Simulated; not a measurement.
in.yaml

```yaml
crystal:
  periodic: [false, false, false]
  atoms:
    - {symbol: Br, position_ang: [0.000000, 0.000000, 0.000000]}
    - {symbol: Mg, position_ang: [0.000000, 0.000000, 6.289000]}
basis:
  gaussian: {orbitals: def2-mTZVP}
total_charge: 1
magnetization: {spin_polarized: false, initial_magnetization: 2}
hamiltonian: {xc: {name: B3LYP}}
correlation: {method: sc_nevpt2, electrons: valence}
```

```sh
$ dft run in.yaml --threads 1 --pin off --events-out ev --progress --plain --max-ram 2393MiB
```

**Question.** One thing in this input was set wrong on purpose, beside settings that are merely unusual. What is the gravest fault, and what does the program do?

**Answer.** Method needs an active space. How the run ends: refused.
```
Error: this correlation method needs an active space: name one as the reference
```

The CCSD(T)/def2-mTZVP run behind this (2 atoms in its input) lasted 0.03 s of wall time on one thread of Intel Xeon at 2.5 GHz. The host was shared, and the program was a development build.
